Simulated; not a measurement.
[CH₃···H···CN], doublet along the distance C1-H5

Starting geometry:

```xyz
7

C    -1.9427    0.0000    0.0000
H    -2.3059    1.0273    0.0000
H    -2.3059   -0.5137    0.8897
H    -2.3059   -0.5137   -0.8897
H    -0.8531    0.0000    0.0000
N     1.7334    0.0000    0.0000
C     0.5733    0.0000    0.0000
```

From there atom H5 is moved from one fragment to the other while all else, the fragments' distance too, stays fixed; atoms are numbered as listed. Energies are in kJ/mol, counted from the starting geometry at the same level. Kohn–Sham curves are unrestricted where that lies lower.

Basis cc-pVDZ. Correlated methods freeze the noble-gas cores. Prefix R: restricted or restricted open-shell reference; prefix U: unrestricted.

Unrestricted rows (U, and Kohn–Sham where it breaks symmetry) aren't spin-pure: their determinants' ⟨S²⟩ exceeds S(S+1) by up to 0.31, so they mix in states of higher spin, at the starting point too.

Full CI isn't at hand for all of this; UCCSDT(Q) serves as the reference, and is uncertain by the last step of the cluster series or more.

```
distance C1-H5 (Å)  RPA-PBE
             1.090      0.0
             1.138     -8.0
             1.234    -15.9
             1.330    -20.3
             1.426    -18.2
```

Problem. Estimate the UCCSDT(Q) curve in cc-pVDZ from this one, knowing how RPA-PBE differs from it in such a basis.

Solution. The computed UCCSDT(Q) values, in kJ/mol from the starting point, and the difference of RPA-PBE against them:
```csv
distance C1-H5 (Å),UCCSDT(Q),RPA-PBE less UCCSDT(Q)
1.090,0.0,0.0
1.138,-7.9,-0.1
1.234,-17.5,1.6
1.330,-25.0,4.7
1.426,-25.7,7.5
```

The difference spans 7.6 kJ/mol and is largest, 7.5 kJ/mol, at 1.426 Å.

In so small a basis both RPA and the reference are far from their limits and near them at different rates, so the difference would change in a larger set.

Timing: 100 timed runs behind this (inputs of 7 atoms) took 0.55 to 50 s of wall time each (median 4.9 s), on 1 to 2 threads of AMD EPYC 7R13, plus one NVIDIA H100 GPU for 25 of the runs. For example: PBE/cc-pVDZ (5 runs), 1.1 to 1.4 s each on one thread; CCSD(T)/cc-pVDZ (10 runs), 3.9 to 20 s each on one thread; CCSDT(Q)/cc-pVDZ (10 runs), 27 to 50 s each on one NVIDIA H100 GPU, with 2 threads. Each time covers all that its run computed. The hosts and some GPUs were shared, so the times are rough. The program was a development build.
